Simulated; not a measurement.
Input (wB97X/def2-TZVPD):

Input:
```yaml
crystal:
  periodic: [false, false, false]
  atoms:
    - {symbol: C, position_ang: [-0.46444089, 0.01601386, 0.32065133]}
    - {symbol: N, position_ang: [0.61164503, -0.01117195, -0.23545204]}
    - {symbol: H, position_ang: [-1.49486993, -0.01787951, -0.27574370]}
basis:
  gaussian:
    orbitals: def2-TZVPD
hamiltonian:
  xc: {name: wB97X}
total_charge: -1
magnetization: {spin_polarized: true, initial_magnetization: 1}
```

Output:

```
WARN dft: RAYON_NUM_THREADS=1 ignored (pool sized by the plan → 1); use --threads N
Functional definition: wB97X
integrals: 0.02 GiB planned
404 factors; their error is unknown
integrals: 0.05 GiB planned
122 factors; integrals over basis functions are off by at most 1.9e-5 eV
mean field: 0.25 GiB planned
mean field evaluation 1: about -2540.7965 eV, gradient 6.6e0 eV
mean field evaluation 2: about -2541.0764 eV, gradient 4.0e0 eV
mean field evaluation 4: about -2541.1547 eV, gradient 9.9e-1 eV
mean field evaluation 8: about -2541.1642 eV, gradient 6.5e-2 eV
mean field evaluation 16: about -2541.1655 eV, gradient 1.2e-3 eV
mean field -2541.16545514 eV, -93.3861080126 hartree, gradient 8.2e-5 eV, S^2 0.757840; 0 other end points of the search recorded, 0 dependent functions left out
reference -2541.16543444 eV, -93.3861072519 hartree; 8, 7 occupied and 75, 76 virtual orbitals, 404 factors
Total energy: -2541.16543444 eV, -93.3861072519 hartree
```
